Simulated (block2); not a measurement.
# A workflow on singlet CH3BF+, part 3 of 4

block2 0.5.4. The steps go on from the part before.

### 4 The energy at DMRG/ANO-RCC-MB (run 5)

block2_dmrg.py reads:

```python
import numpy as np
from pyscf import gto, scf
from pyblock2._pyscf.ao2mo import integrals as itg
from pyblock2.driver.core import DMRGDriver, SymmetryTypes

geom = """
C     -0.57390982     0.58675996    -0.32824543
B      0.54310729    -2.01747161     0.44503050
F      2.80926686    -2.32228443     1.39707452
H     -2.31207991     0.93673724     0.73604833
H      0.74304031     2.15164217    -0.01814137
H     -1.12986725     0.54405215    -2.31907190
"""
mol = gto.M(
    atom=geom,
    basis="ano-rcc-mb",
    unit="bohr",
    charge=1,
    verbose=3,
    max_memory=2000,
)
print("basis functions = %d" % (mol.nao))
mf = scf.RHF(mol)
mf.conv_tol = 1e-10
mf.max_cycle = 200
mf.kernel()
if not mf.converged:
    mf = mf.newton().run(mf.mo_coeff, mf.mo_occ)
print("E(HF) = %.10f" % (mf.e_tot))
ncas, n_elec, spin, ecore, h1e, g2e, orb_sym = itg.get_rhf_integrals(mf, ncore=3, ncas=15, pg_symm=False, g2e_symm=1)
dmrg = DMRGDriver(scratch="./tmp", symm_type=SymmetryTypes.SU2, stack_mem=1500 << 20, n_threads=1)
# order the orbitals along the chain
idx = dmrg.orbital_reordering(h1e, g2e, method="fiedler")
print("orbital order:", idx.tolist())
h1e = h1e[np.ix_(idx, idx)]
g2e = g2e[np.ix_(idx, idx, idx, idx)]
orb_sym = np.array(orb_sym)[idx]
dmrg.initialize_system(n_sites=ncas, n_elec=n_elec, spin=spin, orb_sym=orb_sym)
mpo = dmrg.get_qc_mpo(h1e=h1e, g2e=g2e, ecore=ecore, iprint=0)
psi = dmrg.get_random_mps(tag="GS", bond_dim=25, nroots=1)
bond_dims = [25] * 3 + [50] * 4
noises = [0.0001] * 3 + [1e-05] * 4 + [0]
thrds = [1e-07] * 7
e = dmrg.dmrg(mpo, psi, n_sweeps=13, tol=1e-06, bond_dims=bond_dims, noises=noises, thrds=thrds, iprint=2)
ms, dws, es = dmrg.get_dmrg_results()
print("DW = %.3e" % (dws[-1]))
print(f"total energy = {e:.10f}")
dm1 = dmrg.get_1pdm(psi)
print("natural occupations =", np.round(np.linalg.eigvalsh(dm1)[::-1], 5).tolist())
c_act = mf.mo_coeff[:, 3:18][:, idx]
dm_ao = c_act @ dm1 @ c_act.T + 2 * mf.mo_coeff[:, :3] @ mf.mo_coeff[:, :3].T
print("dipole moment (debye) =", np.round(scf.hf.dip_moment(mol, dm_ao, verbose=0), 4).tolist())
print(f"largest bipartite entropy = {max(dmrg.get_bipartite_entanglement(psi)):.4f}")
```

Started as:

```sh
$ python block2_dmrg.py
```

Standard output:

```text
basis functions = 18
converged SCF energy = -163.256663998316
E(HF) = -163.2566639983
orbital order: [12, 13, 6, 1, 11, 14, 7, 5, 8, 10, 9, 2, 3, 0, 4]
Environment initialization | Nsites =    15 | Center =     0
 INIT-R <-- Site =   12 ..  Bmem =   200 B Rmem =   200 B T = 0.00
 INIT-R <-- Site =   11 ..  Bmem = 5.56 KB Rmem = 5.56 KB T = 0.00
 INIT-R <-- Site =   10 ..  Bmem = 93.7 KB Rmem = 70.1 KB T = 0.01
 INIT-R <-- Site =    9 ..  Bmem = 1.07 MB Rmem = 68.8 KB T = 0.02
 INIT-R <-- Site =    8 ..  Bmem = 1.12 MB Rmem =  122 KB T = 0.03
 INIT-R <-- Site =    7 ..  Bmem = 2.04 MB Rmem =  178 KB T = 0.05
 INIT-R <-- Site =    6 ..  Bmem = 3.02 MB Rmem =  195 KB T = 0.08
 INIT-R <-- Site =    5 ..  Bmem = 2.65 MB Rmem =  242 KB T = 0.39
 INIT-R <-- Site =    4 ..  Bmem = 2.59 MB Rmem =  200 KB T = 0.11
 INIT-R <-- Site =    3 ..  Bmem = 2.11 MB Rmem =  147 KB T = 0.11
 INIT-R <-- Site =    2 ..  Bmem = 1.52 MB Rmem =  123 KB T = 0.10
 INIT-R <-- Site =    1 ..  Bmem = 1.26 MB Rmem = 95.9 KB T = 0.10
 INIT-R <-- Site =    0 ..  Bmem =  833 KB Rmem = 64.4 KB T = 0.11
Time init sweep =        1.092 | MaxBmem = 3.02 MB | MaxRmem =  195 KB
 | Tread = 0.000 | Twrite = 0.005 | Tfpread = 0.000 | Tfpwrite = 0.003 | data = 1.48 MB | cpsd = 1.22 MB | Tasync = 0.000

Sweep =    0 | Direction =  forward | Bond dimension =   25 | Noise =  1.00e-04 | Dav threshold =  1.00e-07
 --> Site =    0-   1 .. Mmps =    3 Ndav =  14 E =   -156.4907372608 Error = 0.00e+00 FLOPS = 1.49e+07 Tdav = 0.00 T = 0.06
 --> Site =    1-   2 .. Mmps =   10 Ndav =  14 E =   -157.0015354016 Error = 0.00e+00 FLOPS = 1.66e+08 Tdav = 0.00 T = 0.11
 --> Site =    2-   3 .. Mmps =   25 Ndav =  17 E =   -157.7824955652 Error = 1.02e-07 FLOPS = 4.93e+08 Tdav = 0.01 T = 0.11
 --> Site =    3-   4 .. Mmps =   25 Ndav =  16 E =   -158.9249660411 Error = 8.79e-07 FLOPS = 8.86e+08 Tdav = 0.02 T = 0.14
 --> Site =    4-   5 .. Mmps =   25 Ndav =  22 E =   -160.1157137498 Error = 5.53e-06 FLOPS = 8.41e+08 Tdav = 0.04 T = 0.17
 --> Site =    5-   6 .. Mmps =   25 Ndav =   8 E =   -160.6206596747 Error = 3.59e-05 FLOPS = 7.79e+08 Tdav = 0.02 T = 0.15
 --> Site =    6-   7 .. Mmps =   25 Ndav =  13 E =   -160.9200045827 Error = 3.15e-05 FLOPS = 6.31e+08 Tdav = 0.04 T = 0.46
 --> Site =    7-   8 .. Mmps =   25 Ndav =  16 E =   -161.5353573246 Error = 2.91e-05 FLOPS = 7.80e+08 Tdav = 0.05 T = 0.29
 --> Site =    8-   9 .. Mmps =   25 Ndav =  22 E =   -162.4492909521 Error = 1.82e-05 FLOPS = 8.38e+08 Tdav = 0.06 T = 0.15
 --> Site =    9-  10 .. Mmps =   25 Ndav =  10 E =   -163.0226592252 Error = 2.38e-07 FLOPS = 8.08e+08 Tdav = 0.01 T = 0.07
 --> Site =   10-  11 .. Mmps =   25 Ndav =   8 E =   -163.0526974042 Error = 1.27e-05 FLOPS = 1.33e+09 Tdav = 0.01 T = 0.05
 --> Site =   11-  12 .. Mmps =   25 Ndav =   6 E =   -163.0543540146 Error = 8.37e-07 FLOPS = 7.67e+08 Tdav = 0.00 T = 0.03
 --> Site =   12-  13 .. Mmps =   25 Ndav =   1 E =   -163.0543539247 Error = 2.26e-08 FLOPS = 2.67e+08 Tdav = 0.00 T = 0.02
 --> Site =   13-  14 .. Mmps =   16 Ndav =   1 E =   -163.0543539246 Error = 5.96e-21 FLOPS = 8.34e+07 Tdav = 0.00 T = 0.01
Time elapsed =      1.815 | E =    -163.0543540146 | DW = 3.59030e-05
Time sweep =        1.815 | 205 MFLOP/SWP
 | Dmem = 253 KB (4%) | Imem = 463 KB (94%) | Hmem = 4.57 MB | Wmem = 5.39 KB | Pmem = 59.8 KB
 | Tread = 0.006 | Twrite = 0.004 | Tfpread = 0.004 | Tfpwrite = 0.002 | Tmporead = 0.000
 | data = 942 KB | cpsd = 774 KB | Tasync = 0.000
 | Trot = 0.014 | Tctr = 0.001 | Tint = 0.001 | Tmid = 0.000 | Tdctr = 0.004 | Tdiag = 0.010 | Tinfo = 0.042
 | Teff = 1.438 | Tprt = 0.023 | Teig = 0.269 | Tblk = 1.751 | Tmve = 0.063 | Tdm = 0.001 | Tsplt = 0.002 | Tsvd = 0.000 | Torth = 0.000

[... 2 lines left out ...]
 <-- Site =   12-  13 .. Mmps =   10 Ndav =   1 E =   -163.0543539246 Error = 0.00e+00 FLOPS = 2.63e+08 Tdav = 0.00 T = 0.01
[... 3 lines left out ...]
 <-- Site =    8-   9 .. Mmps =   25 Ndav =   7 E =   -163.0794274176 Error = 8.15e-05 FLOPS = 1.22e+09 Tdav = 0.02 T = 0.08
[... 3 lines left out ...]
 <-- Site =    4-   5 .. Mmps =   25 Ndav =   8 E =   -163.1097137060 Error = 9.27e-05 FLOPS = 1.26e+09 Tdav = 0.02 T = 0.07
[... 3 lines left out ...]
 <-- Site =    0-   1 .. Mmps =   19 Ndav =   1 E =   -163.1342705060 Error = 3.71e-21 FLOPS = 8.93e+07 Tdav = 0.00 T = 0.01
[... 12 lines left out ...]
 --> Site =    3-   4 .. Mmps =   25 Ndav =   5 E =   -163.1344574257 Error = 9.66e-05 FLOPS = 1.33e+09 Tdav = 0.01 T = 0.05
[... 3 lines left out ...]
 --> Site =    7-   8 .. Mmps =   25 Ndav =   8 E =   -163.2140710330 Error = 1.28e-04 FLOPS = 1.38e+09 Tdav = 0.03 T = 0.18
[... 3 lines left out ...]
 --> Site =   11-  12 .. Mmps =   25 Ndav =   3 E =   -163.2165654582 Error = 1.82e-06 FLOPS = 7.00e+08 Tdav = 0.00 T = 0.03
[... 12 lines left out ...]
 <-- Site =   12-  13 .. Mmps =   10 Ndav =   1 E =   -163.2165654110 Error = 0.00e+00 FLOPS = 3.01e+08 Tdav = 0.00 T = 0.01
[... 3 lines left out ...]
 <-- Site =    8-   9 .. Mmps =   50 Ndav =   8 E =   -163.2194180124 Error = 1.46e-05 FLOPS = 1.86e+09 Tdav = 0.05 T = 0.14
[... 3 lines left out ...]
 <-- Site =    4-   5 .. Mmps =   50 Ndav =   9 E =   -163.3382832745 Error = 3.91e-06 FLOPS = 1.82e+09 Tdav = 0.04 T = 0.12
[... 3 lines left out ...]
 <-- Site =    0-   1 .. Mmps =   27 Ndav =   1 E =   -163.3809924635 Error = 9.61e-21 FLOPS = 2.55e+08 Tdav = 0.00 T = 0.01
[... 12 lines left out ...]
 --> Site =    3-   4 .. Mmps =   50 Ndav =   3 E =   -163.3810324951 Error = 9.18e-06 FLOPS = 2.02e+09 Tdav = 0.01 T = 0.07
[... 3 lines left out ...]
 --> Site =    7-   8 .. Mmps =   50 Ndav =   8 E =   -163.3942645092 Error = 4.74e-05 FLOPS = 2.35e+09 Tdav = 0.14 T = 0.48
[... 3 lines left out ...]
 --> Site =   11-  12 .. Mmps =   50 Ndav =   3 E =   -163.3948548575 Error = 2.90e-08 FLOPS = 1.18e+09 Tdav = 0.00 T = 0.05
[... 12 lines left out ...]
 <-- Site =   12-  13 .. Mmps =   10 Ndav =   1 E =   -163.3948548503 Error = 0.00e+00 FLOPS = 4.34e+08 Tdav = 0.00 T = 0.02
[... 3 lines left out ...]
 <-- Site =    8-   9 .. Mmps =   50 Ndav =   5 E =   -163.3949909182 Error = 4.53e-05 FLOPS = 2.32e+09 Tdav = 0.07 T = 0.18
[... 3 lines left out ...]
 <-- Site =    4-   5 .. Mmps =   50 Ndav =   5 E =   -163.3954025923 Error = 2.96e-05 FLOPS = 2.15e+09 Tdav = 0.05 T = 0.15
[... 3 lines left out ...]
 <-- Site =    0-   1 .. Mmps =   31 Ndav =   1 E =   -163.3953898896 Error = 2.27e-21 FLOPS = 2.64e+08 Tdav = 0.00 T = 0.01
[... 12 lines left out ...]
 --> Site =    3-   4 .. Mmps =   50 Ndav =   3 E =   -163.3954482812 Error = 1.76e-05 FLOPS = 2.02e+09 Tdav = 0.01 T = 0.07
[... 3 lines left out ...]
 --> Site =    7-   8 .. Mmps =   50 Ndav =   5 E =   -163.3956516448 Error = 5.98e-05 FLOPS = 2.29e+09 Tdav = 0.08 T = 0.42
[... 3 lines left out ...]
 --> Site =   11-  12 .. Mmps =   50 Ndav =   2 E =   -163.3955009369 Error = 2.93e-08 FLOPS = 1.15e+09 Tdav = 0.00 T = 0.04
[... 12 lines left out ...]
 <-- Site =   12-  13 .. Mmps =   10 Ndav =   1 E =   -163.3955009368 Error = 0.00e+00 FLOPS = 4.22e+08 Tdav = 0.00 T = 0.02
[... 3 lines left out ...]
 <-- Site =    8-   9 .. Mmps =   50 Ndav =   4 E =   -163.3956186531 Error = 4.44e-05 FLOPS = 2.29e+09 Tdav = 0.05 T = 0.15
[... 2 lines left out ...]
 <-- Site =    5-   6 .. Mmps =   50 Ndav =   4 E =   -163.3957573221 Error = 8.38e-05 FLOPS = 2.27e+09 Tdav = 0.05 T = 0.15
 <-- Site =    4-   5 .. Mmps =   50 Ndav =   4 E =   -163.3956003259 Error = 2.71e-05 FLOPS = 2.19e+09 Tdav = 0.04 T = 0.12
 <-- Site =    3-   4 .. Mmps =   50 Ndav =   3 E =   -163.3955772000 Error = 1.68e-05 FLOPS = 1.91e+09 Tdav = 0.01 T = 0.07
 <-- Site =    2-   3 .. Mmps =   50 Ndav =   2 E =   -163.3955207997 Error = 9.39e-20 FLOPS = 1.29e+09 Tdav = 0.00 T = 0.04
 <-- Site =    1-   2 .. Mmps =   29 Ndav =   1 E =   -163.3955207997 Error = 1.24e-20 FLOPS = 7.25e+08 Tdav = 0.00 T = 0.03
 <-- Site =    0-   1 .. Mmps =   10 Ndav =   1 E =   -163.3955207997 Error = 5.69e-22 FLOPS = 1.66e+08 Tdav = 0.00 T = 0.01
[... 8 lines left out ...]
Sweep =    8 | Direction =  forward | Bond dimension =   50 | Noise =  0.00e+00 | Dav threshold =  1.00e-07
 --> Site =    0-   1 .. Mmps =    3 Ndav =   1 E =   -163.3955207997 Error = 0.00e+00 FLOPS = 1.53e+08 Tdav = 0.00 T = 0.00
 --> Site =    1-   2 .. Mmps =   10 Ndav =   1 E =   -163.3955207997 Error = 0.00e+00 FLOPS = 7.05e+08 Tdav = 0.00 T = 0.02
 --> Site =    2-   3 .. Mmps =   35 Ndav =   1 E =   -163.3955207997 Error = 0.00e+00 FLOPS = 1.27e+09 Tdav = 0.00 T = 0.03
 --> Site =    3-   4 .. Mmps =   50 Ndav =   3 E =   -163.3955772068 Error = 1.68e-05 FLOPS = 1.91e+09 Tdav = 0.01 T = 0.07
 --> Site =    4-   5 .. Mmps =   50 Ndav =   4 E =   -163.3956082010 Error = 2.66e-05 FLOPS = 2.22e+09 Tdav = 0.04 T = 0.12
 --> Site =    5-   6 .. Mmps =   50 Ndav =   4 E =   -163.3957717792 Error = 8.24e-05 FLOPS = 2.23e+09 Tdav = 0.05 T = 0.16
 --> Site =    6-   7 .. Mmps =   50 Ndav =   4 E =   -163.3956631450 Error = 4.86e-05 FLOPS = 2.20e+09 Tdav = 0.06 T = 0.36
 --> Site =    7-   8 .. Mmps =   50 Ndav =   5 E =   -163.3956744957 Error = 5.86e-05 FLOPS = 2.29e+09 Tdav = 0.08 T = 0.41
 --> Site =    8-   9 .. Mmps =   50 Ndav =   4 E =   -163.3956395104 Error = 4.44e-05 FLOPS = 2.29e+09 Tdav = 0.05 T = 0.16
 --> Site =    9-  10 .. Mmps =   50 Ndav =   5 E =   -163.3956425459 Error = 3.54e-05 FLOPS = 2.33e+09 Tdav = 0.05 T = 0.14
 --> Site =   10-  11 .. Mmps =   50 Ndav =   4 E =   -163.3955258467 Error = 5.99e-07 FLOPS = 1.85e+09 Tdav = 0.01 T = 0.07
 --> Site =   11-  12 .. Mmps =   50 Ndav =   2 E =   -163.3955230480 Error = 1.14e-18 FLOPS = 1.09e+09 Tdav = 0.00 T = 0.04
 --> Site =   12-  13 .. Mmps =   26 Ndav =   1 E =   -163.3955230480 Error = 1.76e-20 FLOPS = 5.34e+08 Tdav = 0.00 T = 0.03
 --> Site =   13-  14 .. Mmps =    9 Ndav =   1 E =   -163.3955230480 Error = 4.74e-25 FLOPS = 1.13e+08 Tdav = 0.00 T = 0.01
Time elapsed =     13.553 | E =    -163.3957717792 | DE = -1.45e-05 | DW = 8.23693e-05
Time sweep =        1.634 | 786 MFLOP/SWP
 | Dmem = 641 KB (9%) | Imem = 68.0 KB (97%) | Hmem = 13.4 MB | Wmem = 29.2 KB | Pmem = 0 B
 | Tread = 0.015 | Twrite = 0.009 | Tfpread = 0.013 | Tfpwrite = 0.007 | Tmporead = 0.000
 | data = 3.57 MB | cpsd = 2.83 MB | Tasync = 0.000
 | Trot = 0.036 | Tctr = 0.001 | Tint = 0.001 | Tmid = 0.000 | Tdctr = 0.010 | Tdiag = 0.013 | Tinfo = 0.041
 | Teff = 1.128 | Tprt = 0.000 | Teig = 0.372 | Tblk = 1.540 | Tmve = 0.092 | Tdm = 0.000 | Tsplt = 0.007 | Tsvd = 0.000 | Torth = 0.000

Sweep =    9 | Direction = backward | Bond dimension =   50 | Noise =  0.00e+00 | Dav threshold =  1.00e-07
 <-- Site =   13-  14 .. Mmps =    3 Ndav =   1 E =   -163.3955230480 Error = 0.00e+00 FLOPS = 1.18e+08 Tdav = 0.00 T = 0.00
 <-- Site =   12-  13 .. Mmps =   10 Ndav =   1 E =   -163.3955230480 Error = 0.00e+00 FLOPS = 5.29e+08 Tdav = 0.00 T = 0.02
 <-- Site =   11-  12 .. Mmps =   33 Ndav =   1 E =   -163.3955230480 Error = 0.00e+00 FLOPS = 1.04e+09 Tdav = 0.00 T = 0.03
 <-- Site =   10-  11 .. Mmps =   50 Ndav =   3 E =   -163.3955258427 Error = 5.89e-07 FLOPS = 1.76e+09 Tdav = 0.01 T = 0.06
 <-- Site =    9-  10 .. Mmps =   50 Ndav =   5 E =   -163.3956424786 Error = 3.54e-05 FLOPS = 2.32e+09 Tdav = 0.05 T = 0.13
 <-- Site =    8-   9 .. Mmps =   50 Ndav =   4 E =   -163.3956395381 Error = 4.43e-05 FLOPS = 2.28e+09 Tdav = 0.05 T = 0.15
 <-- Site =    7-   8 .. Mmps =   50 Ndav =   5 E =   -163.3956744719 Error = 5.86e-05 FLOPS = 2.28e+09 Tdav = 0.08 T = 0.41
 <-- Site =    6-   7 .. Mmps =   50 Ndav =   4 E =   -163.3956632385 Error = 4.86e-05 FLOPS = 2.19e+09 Tdav = 0.06 T = 0.36
 <-- Site =    5-   6 .. Mmps =   50 Ndav =   4 E =   -163.3957729014 Error = 8.26e-05 FLOPS = 2.23e+09 Tdav = 0.05 T = 0.16
 <-- Site =    4-   5 .. Mmps =   50 Ndav =   4 E =   -163.3956091045 Error = 2.59e-05 FLOPS = 2.20e+09 Tdav = 0.04 T = 0.12
 <-- Site =    3-   4 .. Mmps =   50 Ndav =   3 E =   -163.3955805153 Error = 1.68e-05 FLOPS = 1.90e+09 Tdav = 0.01 T = 0.07
 <-- Site =    2-   3 .. Mmps =   50 Ndav =   2 E =   -163.3955242664 Error = 8.53e-20 FLOPS = 1.26e+09 Tdav = 0.00 T = 0.04
 <-- Site =    1-   2 .. Mmps =   16 Ndav =   1 E =   -163.3955242664 Error = 2.20e-20 FLOPS = 7.07e+08 Tdav = 0.00 T = 0.03
 <-- Site =    0-   1 .. Mmps =   11 Ndav =   1 E =   -163.3955242664 Error = 3.15e-35 FLOPS = 5.05e+07 Tdav = 0.00 T = 0.01
Time elapsed =     15.153 | E =    -163.3957729014 | DE = -1.12e-06 | DW = 8.26422e-05
Time sweep =        1.600 | 781 MFLOP/SWP
 | Dmem = 641 KB (9%) | Imem = 68.0 KB (97%) | Hmem = 13.4 MB | Wmem = 29.2 KB | Pmem = 0 B
 | Tread = 0.008 | Twrite = 0.009 | Tfpread = 0.007 | Tfpwrite = 0.007 | Tmporead = 0.000
 | data = 3.54 MB | cpsd = 2.82 MB | Tasync = 0.000
 | Trot = 0.038 | Tctr = 0.001 | Tint = 0.001 | Tmid = 0.000 | Tdctr = 0.002 | Tdiag = 0.013 | Tinfo = 0.018
 | Teff = 1.121 | Tprt = 0.000 | Teig = 0.370 | Tblk = 1.528 | Tmve = 0.070 | Tdm = 0.000 | Tsplt = 0.007 | Tsvd = 0.000 | Torth = 0.000

Sweep =   10 | Direction =  forward | Bond dimension =   50 | Noise =  0.00e+00 | Dav threshold =  1.00e-07
 --> Site =    0-   1 .. Mmps =    3 Ndav =   1 E =   -163.3955242664 Error = 0.00e+00 FLOPS = 4.98e+07 Tdav = 0.00 T = 0.00
 --> Site =    1-   2 .. Mmps =   10 Ndav =   1 E =   -163.3955242664 Error = 0.00e+00 FLOPS = 7.37e+08 Tdav = 0.00 T = 0.02
 --> Site =    2-   3 .. Mmps =   35 Ndav =   1 E =   -163.3955242664 Error = 0.00e+00 FLOPS = 1.26e+09 Tdav = 0.00 T = 0.03
 --> Site =    3-   4 .. Mmps =   50 Ndav =   3 E =   -163.3955805172 Error = 1.68e-05 FLOPS = 1.89e+09 Tdav = 0.01 T = 0.07
 --> Site =    4-   5 .. Mmps =   50 Ndav =   4 E =   -163.3956090696 Error = 2.58e-05 FLOPS = 2.21e+09 Tdav = 0.04 T = 0.12
 --> Site =    5-   6 .. Mmps =   50 Ndav =   4 E =   -163.3957726794 Error = 8.24e-05 FLOPS = 2.22e+09 Tdav = 0.05 T = 0.16
 --> Site =    6-   7 .. Mmps =   50 Ndav =   4 E =   -163.3956644887 Error = 4.89e-05 FLOPS = 2.19e+09 Tdav = 0.06 T = 0.37
 --> Site =    7-   8 .. Mmps =   50 Ndav =   5 E =   -163.3956745145 Error = 5.86e-05 FLOPS = 2.28e+09 Tdav = 0.08 T = 0.41
 --> Site =    8-   9 .. Mmps =   50 Ndav =   4 E =   -163.3956397555 Error = 4.44e-05 FLOPS = 2.28e+09 Tdav = 0.05 T = 0.16
 --> Site =    9-  10 .. Mmps =   50 Ndav =   5 E =   -163.3956427389 Error = 3.54e-05 FLOPS = 2.32e+09 Tdav = 0.05 T = 0.14
 --> Site =   10-  11 .. Mmps =   50 Ndav =   4 E =   -163.3955260979 Error = 5.99e-07 FLOPS = 1.82e+09 Tdav = 0.01 T = 0.08
 --> Site =   11-  12 .. Mmps =   50 Ndav =   2 E =   -163.3955232987 Error = 2.55e-19 FLOPS = 1.08e+09 Tdav = 0.00 T = 0.04
 --> Site =   12-  13 .. Mmps =   30 Ndav =   1 E =   -163.3955232987 Error = 3.81e-21 FLOPS = 5.40e+08 Tdav = 0.00 T = 0.03
 --> Site =   13-  14 .. Mmps =    6 Ndav =   1 E =   -163.3955232987 Error = 6.68e-24 FLOPS = 1.34e+08 Tdav = 0.00 T = 0.01
Time elapsed =     16.801 | E =    -163.3957726794 | DE = 2.22e-07 | DW = 8.23980e-05
Time sweep =        1.648 | 786 MFLOP/SWP
 | Dmem = 641 KB (9%) | Imem = 68.0 KB (97%) | Hmem = 13.4 MB | Wmem = 29.2 KB | Pmem = 0 B
 | Tread = 0.015 | Twrite = 0.009 | Tfpread = 0.013 | Tfpwrite = 0.007 | Tmporead = 0.000
 | data = 3.59 MB | cpsd = 2.85 MB | Tasync = 0.000
 | Trot = 0.037 | Tctr = 0.001 | Tint = 0.001 | Tmid = 0.000 | Tdctr = 0.010 | Tdiag = 0.013 | Tinfo = 0.047
 | Teff = 1.132 | Tprt = 0.000 | Teig = 0.373 | Tblk = 1.547 | Tmve = 0.099 | Tdm = 0.000 | Tsplt = 0.007 | Tsvd = 0.000 | Torth = 0.000

DW = 8.240e-05
total energy = -163.3957726794
natural occupations = [1.99936, 1.98694, 1.98367, 1.97645, 1.97499, 1.97348, 1.96796, 1.95775, 0.0495, 0.03278, 0.02246, 0.02097, 0.0193, 0.01798, 0.0164]
dipole moment (debye) = [-0.0503, -3.6317, 0.3758]
largest bipartite entropy = 0.3146
```

Run time: 21 s. Hardware: 1 thread of Arm Neoverse N1, shared host; peak memory 0.25 GiB.

Runs 6 to 7 aren't shown in full; the table further down has their settings and results.

[end of part 3 of 4]
